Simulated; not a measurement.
Turn this script for the program through its Python package into the input file that the command-line program reads.

The script, `c2h6no.py`:
```python
# -*- coding: utf-8 -*-
'''Electronic structure of the C2H6NO molecule.'''

import json

import dft as az

c2h6no = (
    az.Crystal.molecule()
    .atom('C', (-1.0386, -0.1395, 0.0725))
    .atom('C', (0.2771, 0.6415, 0.0285))
    .atom('N', (1.4429, -0.2448, 0.0011))
    .atom('O', (1.4495, -0.9083, -1.1812))
    .atom('H', (-1.073, -0.7874, 0.974))
    .atom('H', (-1.8902, 0.5717, 0.115))
    .atom('H', (-1.1491, -0.7682, -0.836))
    .atom('H', (0.2875, 1.3051, -0.8639))
    .atom('H', (0.3404, 1.2885, 0.9295))
    .atom('H', (1.3536, -0.9586, 0.7605))
)

model = (
    c2h6no.calculation()
    .basis(gaussian='def2-SVP')
    .functional('b3lyp', dispersion='d3bj')
    .spin('collinear', total=1)
)
done = model.run()
report = done.report

for key in ('converged', 'free_energy_ev', 'reference_energy_ev', 'n_frozen', 'n_occupied', 'n_virtual'):
    print(f'{key:22s} {report[key]}')
with open('c2h6no.json', 'w') as handle:
    json.dump({k: report[k] for k in ('free_energy_ev', 'reference_energy_ev', 'n_occupied', 'n_virtual')}, handle, indent=1)
```

```console
$ python c2h6no.py
converged              True
free_energy_ev         -5702.406183374196
reference_energy_ev    -5702.141374371492
n_frozen               0
n_occupied             [17, 16]
n_virtual              [69, 70]
```

`input.yaml`:
```yaml
crystal:
  periodic: [false, false, false]
  atoms:
    - { symbol: C, position_ang: [-1.0386, -0.1395, 0.0725] }
    - { symbol: C, position_ang: [0.2771, 0.6415, 0.0285] }
    - { symbol: "N", position_ang: [1.4429, -0.2448, 0.0011] }
    - { symbol: O, position_ang: [1.4495, -0.9083, -1.1812] }
    - { symbol: H, position_ang: [-1.073, -0.7874, 0.974] }
    - { symbol: H, position_ang: [-1.8902, 0.5717, 0.115] }
    - { symbol: H, position_ang: [-1.1491, -0.7682, -0.836] }
    - { symbol: H, position_ang: [0.2875, 1.3051, -0.8639] }
    - { symbol: H, position_ang: [0.3404, 1.2885, 0.9295] }
    - { symbol: H, position_ang: [1.3536, -0.9586, 0.7605] }
basis:
  gaussian:
    orbitals: def2-SVP
hamiltonian:
  xc: b3lyp
  dispersion: d3bj
magnetization:
  spin_polarized: true
  initial_magnetization: 1.0
```

What to keep in mind:
- Total energies depend on the basis set; only differences at equal settings carry meaning.
- The geometry is a force-field or estimated start, not a minimum of this method, and the basis set is short of its limit.
- The species is open-shell (spin multiplicity 2).
- Total less reference energy is the dispersion correction.
- b3lyp holds the VWN-RPA fit, as in Gaussian; the form of ORCA and Turbomole is b3lyp5.
- The whole script took 14 s on 1 thread of AMD EPYC 7571, with other jobs on the host, peak memory 0.26 GiB.

(A comment or docstring line of the script was reworded after the run, the code is as it ran; lines on the test bed's own set-up are left out of the output.)
